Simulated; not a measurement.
How the surface energy of the (110) face of bcc W moves with the method

No measured value is used here.

```
level (code)     value (J/m²)
---------------  ------------
LDA             3.63
PBE             3.25
PBEsol          3.56
r²SCAN          3.52
```

Density-functional levels without +SOC have no spin–orbit coupling. Computed faces are unreconstructed. Each level is taken at its own relaxed cell. The program's density-functional and Hartree–Fock values are scalar-relativistic unless marked +SOC, with PAW data made under PBE.

The program is a quantum-chemistry and plane-wave code.
